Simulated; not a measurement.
**Elastic constant C12 of anatase TiO2 (metastable phase) at several levels of theory**

No measured value is used here.

| level (code) | value (GPa) | cell (Å³/atom) |
|---|---|---|
| LDA | 163 | 11.02 |
| PBE | ? | 11.67 |
| PBEsol | ? | 11.31 |
| r²SCAN | 159 | 11.40 |
| HSE06 | 164 | 11.30 |
| PBE0 | 165 | 11.29 |

Question: Complete the blanks.

Answer: 
- PBE, value (GPa): 150
- PBEsol, value (GPa): 156

Each level is taken at its own relaxed cell. Cutoffs and k meshes differ between the levels. The program's density-functional and Hartree–Fock values are scalar-relativistic unless marked +SOC, with PAW data made under PBE.
